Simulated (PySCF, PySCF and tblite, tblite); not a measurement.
# C₄H₇N: a scan of pyramidal angle, part 4 of 4

PySCF and tblite. Atoms count from 0. Earlier steps stand in the parts before.

## (21) Couplings, coordinate held at 12.4: B3LYP/pcJ-1+6-31G*

What the job is given:

```
{"job": {"kind": "j", "xc": "B3LYP", "basis": {"default": "6-31G*", "H": "pcJ-1", "N": "pcJ-1"}, "nuclei": ["H", "N"], "every": 1, "pop": false}, "charge": 0, "multiplicity": 1}
C     -0.004705     0.421897     0.864108
N      1.371015     0.085032     0.733729
C      2.525852     0.796026     0.474950
C      3.365692    -0.154156     0.926570
C      2.167318    -1.004656     1.291565
H     -0.614637    -0.463471     0.672047
H     -0.265739     0.809049     1.862511
H     -0.255045     1.185416     0.126841
H      2.594499     1.774634     0.037631
H      4.417823    -0.328042     0.936437
H      2.006836    -1.166006     2.358099
H      2.054638    -1.944684     0.750726
```

Standard output:

```text
coarse grid: 9752 points
cycle   1  E = -211.2930299262  dE =  7.537e-01  |g| = 3.937e-01  |ddm| = 3.032e+00
cycle   2  E = -211.2718910619  dE =  2.114e-02  |g| = 4.849e-01  |ddm| = 9.468e-01
cycle   3  E = -211.3338737499  dE = -6.198e-02  |g| = 9.692e-02  |ddm| = 5.608e-01
cycle   4  E = -211.3359429500  dE = -2.069e-03  |g| = 4.180e-02  |ddm| = 1.244e-01
cycle   5  E = -211.3363397875  dE = -3.968e-04  |g| = 1.278e-02  |ddm| = 4.237e-02
cycle   6  E = -211.3363708278  dE = -3.104e-05  |g| = 3.037e-03  |ddm| = 1.009e-02
cycle   7  E = -211.3363725417  dE = -1.714e-06  |g| = 5.550e-04  |ddm| = 2.483e-03
final grid: 93432 points
cycle   8  E = -211.3115462369  dE = -3.237e-05  |g| = 5.915e-03  |ddm| = 2.128e-02
cycle   9  E = -211.3115439949  dE =  2.242e-06  |g| = 6.584e-03  |ddm| = 1.238e-02
cycle  10  E = -211.3115554302  dE = -1.144e-05  |g| = 6.704e-04  |ddm| = 6.747e-03
cycle  11  E = -211.3115554920  dE = -6.183e-08  |g| = 3.905e-04  |ddm| = 8.150e-04
cycle  12  E = -211.3115555246  dE = -3.260e-08  |g| = 9.296e-05  |ddm| = 3.662e-04
cycle  13  E = -211.3115555267  dE = -2.111e-09  |g| = 1.705e-05  |ddm| = 9.114e-05
cycle  14  E = -211.3115555268  dE = -6.378e-11  |g| = 5.952e-06  |ddm| = 1.798e-05
converged SCF energy = -211.3115555268

Indirect spin-spin couplings (Hz)
  i      j    bonds     total        FC       PSO       DSO        SD
  1 N    5 H    2      0.034     0.117    -0.081     0.026    -0.028
  1 N    6 H    2      0.780     0.845    -0.135     0.058     0.011
  1 N    7 H    2      0.472     0.608    -0.130     0.026    -0.031
  1 N    8 H    2     -3.695    -4.032     0.196     0.157    -0.015
  1 N    9 H    3     -7.642    -7.603    -0.221     0.264    -0.082
  1 N   10 H    2      1.257     1.520    -0.283     0.058    -0.038
  1 N   11 H    2      0.948     1.102    -0.187     0.048    -0.015
  5 H    6 H    2    -10.566    -9.933     1.915    -2.549         -
  5 H    7 H    2    -15.809   -15.110     1.939    -2.639         -
  5 H    8 H    4     -0.730    -0.287     1.335    -1.779         -
  5 H    9 H    5     -0.827    -0.409     1.136    -1.555         -
  5 H   10 H    4     -0.201    -0.097     0.290    -0.394         -
  6 H    7 H    2    -12.454   -11.816     1.916    -2.554         -
  6 H    8 H    4      0.328     0.562     0.679    -0.912         -
  6 H    9 H    5     -2.408    -1.980     1.001    -1.428         -
  6 H   10 H    4      0.157     0.081    -0.211     0.287         -
  6 H   11 H    4     -0.325     0.046     1.121    -1.492         -
  7 H    8 H    4      0.260     0.125    -0.327     0.463         -
  7 H    9 H    5     -0.818    -0.370     1.086    -1.534         -
  7 H   10 H    4     -1.216    -0.768     1.411    -1.860         -
  7 H   11 H    4     -0.775    -0.414     1.211    -1.572         -
  8 H    9 H    3      1.391     2.236     1.037    -1.883         -
  8 H   10 H    4     -2.291    -1.508     1.573    -2.355         -
  8 H   11 H    4     -1.691    -0.907     1.616    -2.400         -
  9 H   10 H    3      0.683     1.248     1.075    -1.640         -
  9 H   11 H    3      0.811     1.279     0.958    -1.426         -
 10 H   11 H    2    -13.412   -12.865     1.910    -2.458         -
```

Run time: 8.3 s. Hardware: 1 thread of Intel Xeon 6975P-C, shared host; peak memory 0.78 GiB.

In short: HOMO -4.68 eV, LUMO 1.13 eV; dipole 0.90 D.

## (22) Couplings, coordinate held at 33.4: B3LYP/pcJ-1+6-31G*

What the job is given:

```
{"job": {"kind": "j", "xc": "B3LYP", "basis": {"default": "6-31G*", "H": "pcJ-1", "N": "pcJ-1"}, "nuclei": ["H", "N"], "every": 1, "pop": false}, "charge": 0, "multiplicity": 1}
C      0.057228     0.411346     0.886053
N      1.346982    -0.043839     0.441568
C      2.487802     0.774479     0.408886
C      3.303346    -0.099870     1.011844
C      2.133765    -1.028226     1.216030
H     -0.652268    -0.413842     0.814514
H      0.063756     0.782785     1.921039
H     -0.273144     1.216638     0.230498
H      2.561921     1.748218    -0.038563
H      4.354204    -0.195271     1.182010
H      1.797451    -1.135501     2.247669
H      2.181543    -2.005329     0.734488
```

Standard output:

```text
coarse grid: 9752 points
cycle   1  E = -211.3051225955  dE =  7.024e-01  |g| = 3.718e-01  |ddm| = 2.991e+00
cycle   2  E = -211.2961603436  dE =  8.962e-03  |g| = 4.199e-01  |ddm| = 8.573e-01
cycle   3  E = -211.3422669321  dE = -4.611e-02  |g| = 7.109e-02  |ddm| = 4.751e-01
cycle   4  E = -211.3431276611  dE = -8.607e-04  |g| = 3.947e-02  |ddm| = 9.211e-02
cycle   5  E = -211.3435096654  dE = -3.820e-04  |g| = 1.114e-02  |ddm| = 4.093e-02
cycle   6  E = -211.3435327169  dE = -2.305e-05  |g| = 4.367e-03  |ddm| = 1.099e-02
cycle   7  E = -211.3435364196  dE = -3.703e-06  |g| = 4.450e-04  |ddm| = 3.201e-03
final grid: 93432 points
cycle   8  E = -211.3191030224  dE = -3.140e-05  |g| = 6.168e-03  |ddm| = 1.994e-02
cycle   9  E = -211.3191002110  dE =  2.811e-06  |g| = 6.990e-03  |ddm| = 1.273e-02
cycle  10  E = -211.3191130125  dE = -1.280e-05  |g| = 7.781e-04  |ddm| = 7.027e-03
cycle  11  E = -211.3191131140  dE = -1.014e-07  |g| = 3.999e-04  |ddm| = 9.333e-04
cycle  12  E = -211.3191131508  dE = -3.681e-08  |g| = 7.611e-05  |ddm| = 3.692e-04
cycle  13  E = -211.3191131521  dE = -1.309e-09  |g| = 2.133e-05  |ddm| = 7.898e-05
cycle  14  E = -211.3191131522  dE = -1.028e-10  |g| = 5.040e-06  |ddm| = 2.111e-05
converged SCF energy = -211.3191131522

Indirect spin-spin couplings (Hz)
  i      j    bonds     total        FC       PSO       DSO        SD
  1 N    5 H    2     -2.085    -2.034    -0.059     0.027    -0.019
  1 N    6 H    2      0.480     0.568    -0.180     0.073     0.020
  1 N    7 H    2     -1.203    -1.089    -0.118     0.028    -0.024
  1 N    8 H    2     -5.438    -5.713     0.159     0.155    -0.040
  1 N    9 H    3     -4.029    -4.071    -0.165     0.263    -0.056
  1 N   10 H    2      0.230     0.631    -0.391     0.067    -0.076
  1 N   11 H    2     -0.629    -0.496    -0.162     0.044    -0.015
  5 H    6 H    2    -10.238    -9.583     1.890    -2.545         -
  5 H    7 H    2    -15.261   -14.559     1.951    -2.653         -
  5 H    8 H    4     -1.033    -0.564     1.402    -1.870         -
  5 H   11 H    4      0.224     0.309     0.212    -0.296         -
  6 H    7 H    2    -12.084   -11.436     1.880    -2.528         -
  6 H    9 H    5     -0.486    -0.081     0.847    -1.252         -
  6 H   10 H    4      0.240    -0.093    -0.830     1.163         -
  6 H   11 H    4     -0.553    -0.137     1.191    -1.607         -
  7 H    8 H    4      0.181     0.054    -0.293     0.420         -
  7 H    9 H    5     -0.311     0.154     1.127    -1.593         -
  7 H   10 H    4     -0.634    -0.173     1.326    -1.786         -
  7 H   11 H    4     -0.449    -0.045     1.420    -1.824         -
  8 H    9 H    3      1.212     2.057     1.020    -1.865         -
  8 H   10 H    4     -2.951    -2.177     1.546    -2.320         -
  8 H   11 H    4     -0.945    -0.165     1.640    -2.420         -
  9 H   10 H    3      0.845     1.433     1.081    -1.669         -
  9 H   11 H    3      0.911     1.362     0.951    -1.401         -
 10 H   11 H    2    -13.582   -13.018     1.875    -2.439         -
```

It took 8.1 s on 1 thread of Intel Xeon 6975P-C, shared host; peak memory 0.79 GiB.

In short: HOMO -5.28 eV, LUMO 0.79 eV; dipole 0.76 D.

## (23) The scan in numbers

What the job is given:

```
{"job": {"smiles": "CN1C=CC1", "charge": 0, "mult": 1, "motion": "pyramidal angle", "what": "nitrogen in a small ring", "atoms": [1], "drives": [{"terms": [["t", [4, 0, 2, 1], 0.3333333333333333], ["t", [0, 2, 4, 1], 0.3333333333333333], ["t", [2, 4, 0, 1], 0.3333333333333333]], "values": [-1.3, -1, -0.7, -0.35, 0, 0.35, 0.7, 1, 1.3], "scaled": true}], "study": "scan", "seed": 333, "jobs": [{"kind": "nmr", "xc": "BP86", "basis": "pcSseg-1", "every": 1}, {"kind": "j", "xc": "B3LYP", "basis": {"default": "6-31G*", "H": "pcJ-1", "N": "pcJ-1"}, "nuclei": ["H", "N"], "every": 1}], "xc": "BP86", "basis": "pcSseg-1", "kind": "scan"}, "charge": 0, "multiplicity": 1}
C      0.054339     0.408746     0.888641
N      1.343830    -0.045760     0.442765
C      2.483288     0.774279     0.408674
C      3.301116    -0.099145     1.010364
C      2.133228    -1.029331     1.215568
H     -0.654925    -0.416672     0.818608
H      0.060616     0.781080     1.923406
H     -0.277397     1.213646     0.233141
H      2.553461     1.748744    -0.037925
H      4.352791    -0.196504     1.174901
H      1.798814    -1.137366     2.247655
H      2.182691    -2.006110     0.733919
```

Standard output:

```text
coordinate    xTB      DFT (kcal/mol)
   -41.00    1.323    0.376
   -33.40    0.001    0.000
   -24.20    0.850    1.727
   -12.40    2.519    4.056
     0.00    3.323    5.263
    12.40    2.531    4.029
    24.20    0.841    1.672
    33.40    0.000    0.023
    41.00    1.320    0.369
```

Shieldings (ppm) of atoms that vary much, hydrogens weighed ten times:

```
coordinate (°)  DFT energy (kcal/mol)    C3     H6     H5    C2    H11
         -41.0                   0.38  68.1  28.94  29.72  24.6  28.52
         -33.4                   0.00  74.0  28.95  29.22  30.0  28.20
         -24.2                   1.73  80.0  28.75  28.73  34.2  27.92
         -12.4                   4.06  85.0  28.57  28.35  37.2  27.67
           0.0                   5.26  87.1  28.25  28.27  38.0  27.61
          12.4                   4.03  84.8  28.34  28.65  37.4  27.58
          24.2                   1.67  80.1  28.75  28.83  34.4  27.54
          33.4                   0.02  74.0  29.22  28.95  30.1  27.45
          41.0                   0.37  68.0  29.72  28.94  24.6  27.31
```

Couplings (Hz) that vary most:

```
coordinate (°)  N1–H9  H5–H7  H6–H7  N1–H6  N1–H5  N1–H7
         -41.0   -2.8  -11.9  -14.9   -2.8   -0.1   -1.9
         -33.4   -4.0  -12.3  -15.3   -2.2    0.5   -1.2
         -24.2   -5.6  -12.8  -15.5   -1.6    0.9   -0.1
         -12.4   -7.7  -13.1  -15.7   -0.3    0.8    0.7
           0.0   -8.7  -15.0  -14.8    0.1    0.1    1.5
          12.4   -7.6  -15.8  -12.5    0.8    0.0    0.5
          24.2   -5.6  -15.5  -12.3    0.9   -1.1   -0.5
          33.4   -4.0  -15.3  -12.1    0.5   -2.1   -1.2
          41.0   -2.8  -15.0  -11.9   -0.1   -2.8   -1.9
```

## (24) Summary of results

The summary covers parts 1 to 4.

| quantity | value |
| --- | --- |
| energy range along the scan | DFT 5.26, xTB 3.32 kcal/mol |
| range of σ(C3) | 68.0 to 87.1 ppm |

**Reading.** The coupling N1–H9 swings from -8.7 to -2.8 Hz along the coordinate. The DFT energy changes by 5.26 kcal/mol over the points computed, against kT of 0.59 kcal/mol at 298 K.
